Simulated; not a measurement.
# Redistribution: C2H5F + C4H9F → CH2F2 + C5H12

Species: C2H5F `CCF`, singlet; C4H9F (1-fluorobutane) `CCCCF`, singlet; CH2F2 (difluoromethane) `FCF`, singlet; C5H12 (pentane) `CCCCC`, singlet. The partners trade CH3 for F; both sit on C, so the bond types are kept.

Shapes, held fixed at every level: PBE0-D4/def2-TZVP. Flexible molecules stand in one conformer, not always the lowest. Programs: an electronic-structure code. Electronic energies: no zero-point or thermal term.

Problem. Estimate ΔE of this reaction.

Solution. The highest level, CCSD(T)/CBS estimate, gives ΔE = -13.5 kJ/mol; the levels span -14.9 to -9.1. The column of differences is taken from that level and isn't an error. No measured value is set beside it here. The CBS estimate extrapolates MP2 from def2-TZVPP and def2-QZVPP and adds CCSD(T) − MP2 in the triple-zeta set, cores frozen.

```csv
level,kind,ΔE (kJ/mol),less CCSD(T)/CBS estimate
HF/def2-TZVPP,Hartree–Fock,-9.1,+4.4
r2SCAN-D4/def2-TZVPP,meta-GGA,-13.5,0.0
B3LYP-D4/def2-TZVPP,global hybrid,-11.1,+2.4
PBE0-D4/def2-TZVPP,global hybrid,-14.9,-1.4
wB97X-V/def2-TZVPP,range-separated hybrid,-12.0,+1.5
B2PLYP/def2-TZVPP,double hybrid,-11.6,+1.9
CCSD(T)/CBS estimate,coupled cluster or CI,-13.5,0.0
```

Timing: 26 of the runs behind this (inputs of 5 to 17 atoms) took 0.45 s to 4.7 min of wall time each (median 5.5 s), on 2 to 4 threads of AMD EPYC 7R13 or Arm Neoverse V1 (where recorded), plus one NVIDIA H100 GPU for 6 of the runs. Some hosts and some GPUs were shared, so the times are rough. The program was a development build.
